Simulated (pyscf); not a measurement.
# Multi-bond step: silanol (HO–SiH₃) + HO–Ga(F)–F → HO–SiH₂–O–Ga(F)–F + hydrogen (H₂)

Gas phase, singlet surface, charge 0. Bonds broken: O1–H5, Ga2–O6, Si7–H9. Bonds formed: O1–Ga2, H5–H9, O6–Si7. Single points on ωB97X-D3(BJ)/def2-SVP structures (PySCF, gas phase).

Transition state (Å):

```xyz
11

O     -0.8382    -0.3002     0.5269
Ga    -2.0450    -0.3170    -0.9141
F     -1.7108    -1.5028    -2.1478
F     -3.7094     0.0408    -0.5194
H     -0.1591    -0.1832     1.5098
O     -1.0771     1.3391    -1.1845
Si    -0.0646     1.2369     0.3768
H     -1.4127     2.1641    -1.5508
H      0.5216     0.5632     1.8872
H      1.2812     1.3424    -0.2223
H     -0.6090     2.4455     1.0360
```

One imaginary mode, 1565i cm⁻¹; descent along it reached the two sides named, in the forms told below.

| bond | change | reactant side (Å) | saddle | product side |
|---|---|---|---|---|
| O1–H5 | breaks | 0.965 | 1.200 | 2.6 |
| Ga2–O6 | breaks | 1.830 | 1.937 | 2.067 |
| Si7–H9 | breaks | 1.506 | 1.755 | 3.1 |
| O1–Ga2 | forms | 1.959 | 1.880 | 1.840 |
| H5–H9 | forms | 2.441 | 1.078 | 0.761 |
| O6–Si7 | forms | 2.277 | 1.864 | 1.756 |

Electronic energies relative to the separated reactants (kcal/mol):

```csv
level,barrier,reaction energy,reverse barrier
ωB97X-D3(BJ)/def2-TZVP,2.0,-34.4,36.4
PBE/def2-TZVP,4.6,-26.5,31.1
r²SCAN/def2-TZVP,0.9,-32.4,33.3
B3LYP-D3(BJ)/def2-TZVP,6.5,-29.8,36.3
PBE0-D3(BJ)/def2-TZVP,2.4,-29.6,32.0
M06-2X/def2-TZVP,0.6,-36.5,37.0
ωB97M-D3(BJ)/def2-TZVP,5.4,-30.4,35.8
HF/def2-TZVP,21.9,-28.3,50.2
```

With ωB97M-D3(BJ)/def2-TZVP energies and thermal terms (ideal gas, 1 atm, RRHO with modes under 100 cm⁻¹ raised to 100, one conformer, R ln 2 for chiral ones without a mode under 150 cm⁻¹), in kcal/mol:

```tsv
T (K)	ΔH‡	ΔG‡	ΔH	ΔG
298	3.8	17.4	-32.8	-28.1
600	4.0	31.1	-31.6	-23.8
900	4.7	44.5	-30.7	-20.1
1200	5.5	57.6	-30.0	-16.6
```

On the reactant side the descent ends in an adduct with a Ga–O contact, 25.2 kcal/mol under the separated species and 27.2 kcal/mol under the saddle at ωB97X-D3(BJ)/def2-TZVP. On the product side the descent ends in H₂ loosely held beside HO–SiH₂–O–Ga(F)–F, which has a Ga–O contact within itself, 1.1 kcal/mol under the separated species and 37.5 kcal/mol under the saddle at ωB97X-D3(BJ)/def2-TZVP. What is counted as formed (Ga–O) is already present as a longer contact in the reactant adduct; forming that adduct is a step of its own. What is counted as broken (Ga–O) persists as a longer contact within the product molecule, and stays there once H₂ has left. At the saddle there is also a short H–Si contact that neither side keeps. HO–SiH₂–O–Ga(F)–F is closed into a four-membered ring by a dative contact from the hydroxyl O to Ga, which also brings Ga and Si close without a bond between them. This is the saddle that the search found; another between the same sides may lie lower. Elements up to Kr have no core potential and no relativistic terms here.
